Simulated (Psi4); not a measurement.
# SF (SMILES F[S]) at U-r2SCAN/cc-pwCVTZ (sweep point 5)

Aim: the vertical doublet–quartet gap of SF at U-r2SCAN/cc-pwCVTZ (sweep point 5), from 2 runs. 

The calculation is run with Psi4 1.11.

**1. The structure to begin with**

SF: 2 atoms, total charge 0, spin state doublet. SMILES: `F[S]`. The shape is that of a PBE0-D4/def2-TZVP optimisation.

Bond lengths: F1–S2 1.594 Å.

**2. The energy at U-r2SCAN/cc-pwCVTZ (sweep point 5)**

input.in reads:

```
memory 1600 mb

molecule {
  0 2
  F      0.000000     0.000000     0.016120
  S      0.000000     0.000000     1.610410
  symmetry c1
}

set {
  basis cc-pwCVTZ
  reference uks
  puream true
  scf_type pk
  dft_radial_points 99
  dft_spherical_points 590
  maxiter 100
}

energy('r2scan')
```

Command:

```console
$ psi4 -i input.in -o input.out -n 1
```

input.out:

```text
[...]
  Running in c1 symmetry.
[...]
  Nuclear repulsion =   47.796522801046237
[...]
  Multiplicity = 2
[...]
  Nalpha       = 13
  Nbeta        = 12
[...]
    Number of basis functions: 102
[...]
   @UKS iter   1:  -497.92254628518566   -2.00687e-01   4.04316e-03 DIIS/ADIIS
[...]
   @UKS iter   9:  -497.95179265320553   -2.46675e-08   5.74455e-07 DIIS
[...]
   @S^2 Observed:                7.575782279E-01
[...]
    Orbital Energies [Eh]
    ---------------------
    Alpha Occupied:
       1A    -88.621344     2A    -24.539475     3A     -7.927964
       4A     -5.877667     5A     -5.876574     6A     -5.859622
       7A     -1.212106     8A     -0.692942     9A     -0.477396
      10A     -0.464364    11A     -0.445116    12A     -0.282465
      13A     -0.234442
    Alpha Virtual:
      14A     -0.088806    15A      0.246664    16A      0.262383
      17A      0.266389    18A      0.266706    19A      0.286588
      20A      0.303344    21A      0.315380    22A      0.346579
      23A      0.474546    24A      0.753006    25A      0.801339
[...]
  @UKS Final Energy:  -497.95179265320553
   => Energetics <=
    Nuclear Repulsion Energy =             47.7965228010462369
    One-Electron Energy =                -783.9362256159886329
    Two-Electron Energy =                 274.2407076460806366
    DFT Exchange-Correlation Energy =     -36.0527974843437207
    Empirical Dispersion Energy =           0.0000000000000000
    VV10 Nonlocal Energy =                  0.0000000000000000
    Total Energy =                       -497.9517926532055299
[...]
 Multipole Moments:
 ------------------------------------------------------------------------------------
     Multipole            Electronic (a.u.)      Nuclear  (a.u.)        Total (a.u.)
 ------------------------------------------------------------------------------------
 L = 1.  Multiply by 2.5417464519 to convert [e a0] to [Debye]
 Dipole X            :          0.0000000            0.0000000            0.0000000
 Dipole Y            :          0.0000000            0.0000000            0.0000000
 Dipole Z            :         -0.7060028            0.9590779            0.2530752
 Magnitude           :                                                    0.2530752
[...]
```

Wall time 21 s (1 thread of Intel Xeon at 2.70GHz, shared host); peak memory 0.83 GiB.

**3. The quartet**

fs.in reads:

```
memory 1600 MB

molecule geom {
  0 4
  F      0.000000     0.000000     0.016120
  S      0.000000     0.000000     1.610410
  units angstrom
  symmetry c1
}

set reference uks
set puream true
set scf_type pk
set dft_radial_points 99
set dft_spherical_points 590
set maxiter 100

energy("r2scan/cc-pwCVTZ")
print_variables()
```

Command:

```console
$ psi4 -n 1 fs.in fs.out
```

fs.out:

```text
[...]
  Running in c1 symmetry.
[...]
  Nuclear repulsion =   47.796522801046237
[...]
  Multiplicity = 4
[...]
  Nalpha       = 14
  Nbeta        = 11
[...]
    Number of basis functions: 102
[...]
   @UKS iter   1:  -497.82407288345865   -1.02213e-01   4.35277e-03 ADIIS/DIIS
[...]
   @UKS iter   8:  -497.85996480446073   -7.26727e-08   9.28954e-07 DIIS
[...]
   @S^2 Observed:                3.753338767E+00
[...]
    Orbital Energies [Eh]
    ---------------------
    Alpha Occupied:
       1A    -88.642886     2A    -24.515202     3A     -7.943652
       4A     -5.891425     5A     -5.891425     6A     -5.887986
       7A     -1.204785     8A     -0.726064     9A     -0.489475
      10A     -0.458263    11A     -0.458263    12A     -0.295002
      13A     -0.295002    14A     -0.128140
    Alpha Virtual:
      15A      0.222349    16A      0.222349    17A      0.224747
      18A      0.251150    19A      0.251150    20A      0.279632
      21A      0.303179    22A      0.303179    23A      0.447330
      24A      0.736757    25A      0.802521    26A      0.802521
[...]
  @UKS Final Energy:  -497.85996480446073
   => Energetics <=
    Nuclear Repulsion Energy =             47.7965228010462369
    One-Electron Energy =                -783.8132081349601776
    Two-Electron Energy =                 274.2479263867374470
    DFT Exchange-Correlation Energy =     -36.0912058572842085
    Empirical Dispersion Energy =           0.0000000000000000
    VV10 Nonlocal Energy =                  0.0000000000000000
    Total Energy =                       -497.8599648044607306
[...]
 Multipole Moments:
 ------------------------------------------------------------------------------------
     Multipole            Electronic (a.u.)      Nuclear  (a.u.)        Total (a.u.)
 ------------------------------------------------------------------------------------
 L = 1.  Multiply by 2.5417464519 to convert [e a0] to [Debye]
 Dipole X            :          0.0000000            0.0000000            0.0000000
 Dipole Y            :         -0.0000000            0.0000000           -0.0000000
 Dipole Z            :         -0.7559919            0.9590779            0.2030861
 Magnitude           :                                                    0.2030861
[...]
```

It took 18 s on 1 thread of Intel Xeon at 2.70GHz, shared host; peak memory 0.83 GiB.

**4. Outcome**

Level: U-r2SCAN/cc-pwCVTZ (sweep point 5).

| quantity | value |
| --- | --- |
| doublet: total energy | -497.95179 Eh |
| doublet: dipole moment | 0.64 D |
| doublet: HOMO energy (highest over α and β) | -6.03 eV |
| doublet: LUMO energy (lowest over α and β) | -5.04 eV |
| doublet: ⟨S²⟩ | 0.758 |
| quartet: total energy | -497.85996 Eh |
| quartet: dipole moment | 0.52 D |
| quartet: HOMO energy (highest over α and β) | -3.49 eV |
| quartet: ⟨S²⟩ | 3.753 |
| vertical energy of the quartet above the doublet | 2.499 eV |

What this shows: At this shape the quartet lies 2.50 eV (241 kJ/mol) above the doublet.
